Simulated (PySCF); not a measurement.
ozone (O3), SMILES O=[O+][O-]. Atoms are numbered in the order given.

```xyz
3

O      0.0000     1.0634     0.2113
O      0.0000     0.0000    -0.4227
O      0.0000    -1.0634     0.2113
```
Charge 0, spin multiplicity 1.

Geometry optimised at PBE0-D3(BJ)/def2-TZVP. The molecule may have multireference character, which single-reference levels describe poorly.

The numbers are results of HF/def2-TZVPD (PySCF), not measurements.

Mulliken values depend strongly on the basis, most of all with diffuse functions as here. ESP charges are fitted to the potential on shells at 1.4 to 2.0 van der Waals radii. Atomic charges (e):

```
atom    IAO  Mulliken  meta-Löwdin  ESP fit
----  -----  --------  -----------  -------
O1    -0.22     -0.24        -0.22        ?
O2     0.44      0.48         0.45        ?
O3    -0.22     -0.24        -0.22        ?
```

Question: Fill in the missing entries. (Estimate from the structure and the level; the computed values follow.)

Answer: 
- O1, ESP fit: -0.15
- O2, ESP fit: 0.30
- O3, ESP fit: -0.15
